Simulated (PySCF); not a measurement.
Job for PySCF: R-MP2/6-31G* on C3H8 (SMILES CCC), a point of a bond scan (R = 1.221 Å).

```python
from pyscf import gto, scf, dft, mp
from pyscf.data.elements import chemcore

mol = gto.M(
    atom='''
    C     1.19222135    0.50352766   -0.08927331
    C     0.32845945   -0.35853045   -0.04437837
    C    -1.07588344    0.22013544    0.10739828
    H     2.18797648    0.06942217   -0.19783806
    H     1.02866630    1.17849944   -0.93317482
    H     1.18947642    1.10871673    0.82080666
    H     0.53451125   -1.03736663    0.78856982
    H     0.37495445   -0.96812780   -0.95174151
    H    -1.83247414   -0.56591901    0.14549129
    H    -1.16004833    0.80897177    1.02429247
    H    -1.32085845    0.87875448   -0.72968901
    ''',
    basis='6-31g*',
    cart=True,
    charge=0, spin=0, verbose=3, max_memory=1800)
mf = scf.RHF(mol)
mf.conv_tol = 1e-8
mf.max_cycle = 100
mf.kernel()
if not mf.converged:
    mf = mf.newton().run(mf.mo_coeff, mf.mo_occ)
pt = mp.MP2(mf, frozen=chemcore(mol)).run()
```

It printed:

```
converged SCF energy = -118.169931609214
E(RMP2) = -118.569839385168  E_corr = -0.399907775954309
E(SCS-RMP2) = -118.5700821505  E_corr = -0.40015054128628
```

Self-consistency was reached.

Cost: about 0.5 core-seconds (a rough figure).
